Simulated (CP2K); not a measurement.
# Si2H6O (disiloxane): BLYP-D3(BJ)/DZVP-MOLOPT-SR-GTH (core potential), part 2 of 2

CP2K 2026.2. The steps go on from the part before.

## (3) The triplet at the same level

Contents of gas.inp:

```
&GLOBAL
 PROJECT gas
 RUN_TYPE ENERGY
 PRINT_LEVEL MEDIUM
&END

&FORCE_EVAL
 METHOD QS
 &DFT
  BASIS_SET_FILE_NAME BASIS_MOLOPT
  POTENTIAL_FILE_NAME GTH_POTENTIALS
  MULTIPLICITY 3
  SPIN_POLARIZED T
  &QS
   METHOD GPW
   EPS_DEFAULT 1.0E-10
  &END
  &MGRID
   CUTOFF 400
   REL_CUTOFF 50
   NGRIDS 4
  &END
  &POISSON
   PERIODIC NONE
   POISSON_SOLVER MULTIPOLE
  &END
  &SCF
   SCF_GUESS ATOMIC
   EPS_SCF 1.0E-06
   MAX_SCF 40
   &OT
    MINIMIZER DIIS
    PRECONDITIONER FULL_ALL
   &END
   &OUTER_SCF
    EPS_SCF 1.0E-06
    MAX_SCF 8
   &END
  &END
  &XC
   &XC_FUNCTIONAL BLYP
   &END
   &VDW_POTENTIAL
    POTENTIAL_TYPE PAIR_POTENTIAL
    &PAIR_POTENTIAL
     TYPE DFTD3(BJ)
     PARAMETER_FILE_NAME dftd3.dat
     REFERENCE_FUNCTIONAL BLYP
     R_CUTOFF 15
    &END
   &END
  &END
  &PRINT
   &MOMENTS
    PERIODIC F
    REFERENCE COM
    MAX_MOMENT 1
   &END
   &MO_CUBES
    NLUMO 3
    NHOMO -1
    WRITE_CUBE F
   &END
   &HIRSHFELD OFF
   &END
  &END
 &END
 &SUBSYS
  &CELL
   ABC 11 11.2 11.2
   PERIODIC NONE
  &END
  &COORD
   SCALED T
   Si   0.41556455   0.60884643   0.40590491
   O    0.51882273   0.52298304   0.46609598
   Si   0.55064273   0.42210804   0.56673259
   H    0.31765727   0.53508929   0.35178527
   H    0.47462364   0.68203929   0.31209241
   H    0.36139364   0.68831964   0.49794509
   H    0.68234273   0.39493661   0.55943438
   H    0.47929000   0.31168036   0.54414598
   H    0.52089000   0.46772768   0.68790759
  &END
  &KIND Si
   BASIS_SET DZVP-MOLOPT-SR-GTH-q4
   POTENTIAL GTH-BLYP-q4
  &END
  &KIND O
   BASIS_SET DZVP-MOLOPT-SR-GTH-q6
   POTENTIAL GTH-BLYP-q6
  &END
  &KIND H
   BASIS_SET DZVP-MOLOPT-SR-GTH-q1
   POTENTIAL GTH-BLYP-q1
  &END
 &END
&END
```

The run is started by

```bash
$ OMP_NUM_THREADS=1 cp2k.psmp -i gas.inp > gas.out 2>&1
```

Output:

```text
CP2K| version string:                                       CP2K version 2026.2
 CP2K| Input file name                                                   gas.inp

 GLOBAL| Basis set file name                                        BASIS_MOLOPT
 GLOBAL| Potential file name                                      GTH_POTENTIALS
 GLOBAL| Coordinate file name                                      __STD_INPUT__
 GLOBAL| Method name                                                        CP2K
 GLOBAL| Project name                                                        gas
 GLOBAL| Run type                                                         ENERGY
 GLOBAL| FFT library                                                       FFTW3
 GLOBAL| Diagonalization library                                       ScaLAPACK
 GLOBAL| Global print level                                               MEDIUM
 GLOBAL| Total number of message passing processes                             1
 GLOBAL| Number of threads for this process                                    1
 GLOBAL| CPU model name                                                  UNKNOWN

 CELL| Volume [angstrom^3]:                                          1379.840000
 CELL| Vector a [angstrom]:      11.000     0.000     0.000   |a| =    11.000000
 CELL| Vector b [angstrom]:       0.000    11.200     0.000   |b| =    11.200000
 CELL| Vector c [angstrom]:       0.000     0.000    11.200   |c| =    11.200000
 CELL| Angle (b,c), alpha [degree]:                                    90.000000
 CELL| Angle (a,c), beta  [degree]:                                    90.000000
 CELL| Angle (a,b), gamma [degree]:                                    90.000000
 CELL| Numerically orthorhombic:                                             YES
 CELL| Periodicity                                                          NONE

 GENERATE|  Preliminary Number of Bonds generated:                             0
 GENERATE|  Achieved consistency in connectivity generation.

 PW_GRID| Information for grid number                                          1
 PW_GRID| Cutoff [a.u.]                                                     25.4
 PW_GRID| spherical cutoff:                                                   NO
 PW_GRID|   Bounds   1              0      49                Points:          50
 PW_GRID|   Bounds   2              0      49                Points:          50
 PW_GRID|   Bounds   3              0      49                Points:          50
 PW_GRID| Volume element (a.u.^3)  0.7449E-01     Volume (a.u.^3)      9311.6220
 PW_GRID| Grid span                                                    HALFSPACE

 DFT| Spin unrestricted (spin-polarized) Kohn-Sham calculation               UKS
 DFT| Multiplicity                                                             3
 DFT| Number of spin states                                                    2
 DFT| Charge                                                                   0
 DFT| Self-interaction correction (SIC)                                       NO
 DFT| Cutoffs: density                                              1.000000E-10
 DFT|          gradient                                             1.000000E-10
 DFT|          tau                                                  1.000000E-10
 DFT|          cutoff_smoothing_range                               0.000000E+00
 DFT| XC density smoothing                                                  NONE
 DFT| XC derivatives                                                          PW

 FUNCTIONAL| BECKE88:
 FUNCTIONAL| LYP:

 vdW POTENTIAL|                                                   Pair Potential
 vdW POTENTIAL|          DFT-D3 (Version 3.1)
 vdW POTENTIAL|          Potential Form: S. Grimme et al, JCP 132: 154104 (2010)
 vdW POTENTIAL|          BJ Damping: S. Grimme et al, JCC 32: 1456 (2011)
 vdW POTENTIAL|          Cutoff Radius [Bohr]:                             28.35
 vdW POTENTIAL|          s6 Scaling Factor:                               1.0000
 vdW POTENTIAL|          a1 Damping Factor:                               0.4298
 vdW POTENTIAL|          s8 Scaling Factor:                               2.6996
 vdW POTENTIAL|          a2 Damping Factor:                               4.2359
 vdW POTENTIAL|          Cutoff for CN calculation:                   0.1000E-05

 QS| Method:                                                                 GPW
 QS| Density plane wave grid type                        NON-SPHERICAL FULLSPACE
 QS| Number of grid levels:                                                    4
 QS| Density cutoff [a.u.]:                                                200.0
 QS| Multi grid cutoff [a.u.]: 1) grid level                               200.0
 QS|                           2) grid level                                66.7
 QS|                           3) grid level                                22.2
 QS|                           4) grid level                                 7.4
 QS| Grid level progression factor:                                          3.0
 QS| Relative density cutoff [a.u.]:                                        25.0
 QS| Interaction thresholds: eps_pgf_orb:                                1.0E-05
 QS|                         eps_filter_matrix:                          0.0E+00
 QS|                         eps_core_charge:                            1.0E-12
 QS|                         eps_rho_gspace:                             1.0E-10
 QS|                         eps_rho_rspace:                             1.0E-10
 QS|                         eps_gvg_rspace:                             1.0E-05
[... 167 lines left out ...]
  Step     Update method      Time    Convergence         Total energy    Change
[... 3 lines left out ...]
  Decoupling Energy:                                               0.0051498289
[... 3 lines left out ...]
  Decoupling Energy:                                               0.0005025740
[... 3 lines left out ...]
  Decoupling Energy:                                               0.0000551399
[... 3 lines left out ...]
  Decoupling Energy:                                               0.0000217360
[... 3 lines left out ...]
  Decoupling Energy:                                               0.0000172473
[... 3 lines left out ...]
  Decoupling Energy:                                               0.0000188471
[... 3 lines left out ...]
  Decoupling Energy:                                               0.0000191189
[... 3 lines left out ...]
  Decoupling Energy:                                               0.0000191939
[... 3 lines left out ...]
  Decoupling Energy:                                               0.0000190923
[... 3 lines left out ...]
  Decoupling Energy:                                               0.0000191314
[... 3 lines left out ...]
  Decoupling Energy:                                               0.0000192257
[... 3 lines left out ...]
  Decoupling Energy:                                               0.0000193565
[... 3 lines left out ...]
  Decoupling Energy:                                               0.0000195399
[... 3 lines left out ...]
  Decoupling Energy:                                               0.0000197598
[... 3 lines left out ...]
  Decoupling Energy:                                               0.0000199475
[... 3 lines left out ...]
  Decoupling Energy:                                               0.0000199660
[... 3 lines left out ...]
  Decoupling Energy:                                               0.0000200289
[... 3 lines left out ...]
  Decoupling Energy:                                               0.0000200449
[... 3 lines left out ...]
  Decoupling Energy:                                               0.0000200513
[... 3 lines left out ...]
  Decoupling Energy:                                               0.0000200528
[... 12 lines left out ...]
  Hartree energy:                                              31.94456656195806
[... 1 line left out ...]
  Dispersion energy:                                           -0.01275346437519
[... 3 lines left out ...]
  outer SCF iter =    1 RMS gradient =   0.28E-05 energy =        -27.1900826542
[... 14 lines left out ...]
  Decoupling Energy:                                               0.0000200538
[... 3 lines left out ...]
  Decoupling Energy:                                               0.0000200537
[... 3 lines left out ...]
  Decoupling Energy:                                               0.0000200520
[... 1 line left out ...]
  Decoupling Energy:                                               0.0000200478
     6 OT DIIS     0.15E+00    3.1     0.00000159       -27.1900826936 -8.66E-09
  Decoupling Energy:                                               0.0000200472
     7 OT DIIS     0.15E+00    3.0     0.00000138       -27.1900826971 -3.51E-09
  Decoupling Energy:                                               0.0000200440
     8 OT DIIS     0.15E+00    3.1     0.00000102       -27.1900827020 -4.88E-09
  Decoupling Energy:                                               0.0000200415
     9 OT DIIS     0.15E+00    3.1     0.00000080       -27.1900827039 -1.91E-09

  *** SCF run converged in     9 steps ***

  Electronic density on regular grids:        -19.9999999991        0.0000000009
  Core density on regular grids:               19.9999999979       -0.0000000021
  Total charge density on r-space grids:       -0.0000000012
  Total charge density g-space grids:          -0.0000000012

  Overlap energy of the core charge distribution:               0.00000006724759
  Self energy of the core charge distribution:                -70.69849690604698
  Core Hamiltonian energy:                                     19.52935186267604
  Hartree energy:                                              31.94456586229925
  Exchange-correlation energy:                                 -7.95275012572585
  Dispersion energy:                                           -0.01275346437519

  Total energy:                                               -27.19008270392513

  outer SCF iter =    2 RMS gradient =   0.80E-06 energy =        -27.1900827039
  outer SCF loop converged in   2 iterations or   49 steps

  Integrated spin density:                                          2.0000000000
  Integrated absolute spin density:                                 2.0368269323
  Ideal and single determinant S**2 :                    2.000000       2.003673

 !-----------------------------------------------------------------------------!
                     Mulliken Population Analysis

 #  Atom  Element  Kind  Atomic population (alpha,beta) Net charge  Spin moment
       1     Si       1         2.311198     1.736601    -0.047799     0.574597
       2     O        2         3.252375     2.952381    -0.204755     0.299994
       3     Si       1         2.310467     1.736605    -0.047072     0.573862
[... 5 lines of this table left out ...]
       9     H        3         0.538012     0.408176     0.053812     0.129835
 # Total charge and spin       11.000000     9.000000    -0.000000     2.000000

 !-----------------------------------------------------------------------------!

 ELECTRIC/MAGNETIC MOMENTS
  Reference Point [Bohr]             10.17742367     10.93897074     10.21500840
  Charges
    Electronic=    -20.00000000    Core=    20.00000000    Total=    -0.00000000
  Dipoles are based on the traditional operator.
  Dipole moment [Debye]
    X= -0.6336848E+00 Y= -0.2104065E+00 Z=  0.2977693E+00  Total=      0.7310909

  Eigenvalues of the occupied subspace spin            1
 ---------------------------------------------
      -0.96964252     -0.57088295     -0.47634210     -0.41834887
      -0.41830607     -0.39201198     -0.33918935     -0.31521306
      -0.31290790     -0.29176980     -0.05122018
 Fermi Energy [eV] :   -1.393772

  Eigenvalues of the occupied subspace spin            2
 ---------------------------------------------
      -0.94274531     -0.55790896     -0.45758044     -0.40051002
      -0.38072157     -0.37718921     -0.31615322     -0.30628770
      -0.28182546
 Fermi Energy [eV] :   -7.668861

  Using OT eigensolver for additional unoccupied orbitals spin            1
  Lowest Eigenvalues of the unoccupied subspace spin            1
 -----------------------------------------------------
 OT| Eigensolver reached convergence in 163 iterations
       0.00898994      0.02600529      0.03999876

  Using OT eigensolver for additional unoccupied orbitals spin            2
  Lowest Eigenvalues of the unoccupied subspace spin            2
 -----------------------------------------------------
 OT| Eigensolver reached convergence in 149 iterations
      -0.27870272     -0.02654355      0.03524243

 HOMO - LUMO gap [eV] :    1.638401
 HOMO - LUMO gap [eV] :    0.084974

 ENERGY| Total FORCE_EVAL ( QS ) energy [hartree]            -27.190082703925132

 MEMORY| Estimated peak process memory [MiB]                                1276

 -------------------------------------------------------------------------------
 ----                             MULTIGRID INFO                            ----
 -------------------------------------------------------------------------------
 count for grid        1:           7211          cutoff [a.u.]          200.00
 count for grid        2:           4235          cutoff [a.u.]           66.67
 count for grid        3:           3339          cutoff [a.u.]           22.22
 count for grid        4:            704          cutoff [a.u.]            7.41
 total gridlevel count  :          15489

 -------------------------------------------------------------------------------
 -                                                                             -
 -                                T I M I N G                                  -
 -                                                                             -
 -------------------------------------------------------------------------------
 SUBROUTINE                       CALLS  ASD         SELF TIME        TOTAL TIME
                                MAXIMUM       AVERAGE  MAXIMUM  AVERAGE  MAXIMUM
 CP2K                                 1  1.0    0.157    0.157  153.223  153.223
 qs_energies                          1  2.0    0.000    0.000  152.504  152.504
 scf_env_do_scf                       1  3.0    0.000    0.000  150.381  150.381
 scf_env_do_scf_inner_loop           49  4.0    0.004    0.004  145.090  145.090
 qs_ks_update_qs_env                 51  5.0    0.000    0.000  123.637  123.637
 rebuild_ks_matrix                   49  6.0    0.000    0.000  123.633  123.633
 qs_ks_build_kohn_sham_matrix        49  7.0    0.006    0.006  123.633  123.633
 fft_wrap_pw1pw2                   1628 10.4    0.027    0.027  110.137  110.137
 fft_wrap_pw1pw2_200               1034 11.9   12.357   12.357  107.094  107.094
 qs_vxc_create                       49  8.0    0.001    0.001   98.104   98.104
 xc_vxc_pw_create                    49  9.0    1.137    1.137   98.104   98.104
 xc_pw_derive                       588 11.0    0.006    0.006   65.058   65.058
 fft3d_s                           1629 12.4   59.607   59.607   59.616   59.616
 xc_rho_set_and_dset_create          49 10.0    4.889    4.889   49.015   49.015
 xc_pw_divergence                    98 10.0    0.003    0.003   47.219   47.219
 -------------------------------------------------------------------------------

 -------------------------------------------------------------------------------
```

It took 2.6 min on 1 thread of Arm Neoverse V1, shared host; peak memory 1.3 GiB.

## (4) Summary of results

This closing draws on all 2 parts.

Level: BLYP-D3(BJ)/DZVP-MOLOPT-SR-GTH (core potential).

| quantity | value |
| --- | --- |
| singlet: total energy | -27.42228 Eh |
| singlet: dipole moment | 0.39 D |
| singlet: HOMO energy | -7.18 eV |
| singlet: LUMO energy | -0.73 eV |
| singlet: HOMO–LUMO gap | 6.45 eV |
| singlet: dispersion energy | -33.48 kJ/mol |
| triplet: total energy | -27.19008 Eh |
| triplet: dipole moment | 0.73 D |
| triplet: HOMO energy (highest over α and β) | -1.39 eV |
| triplet: dispersion energy | -33.48 kJ/mol |
| triplet: ⟨S²⟩ | 2.004 |
| vertical energy of the triplet above the singlet | 6.318 eV |

In words: At this shape the triplet lies 6.32 eV (610 kJ/mol) above the singlet.
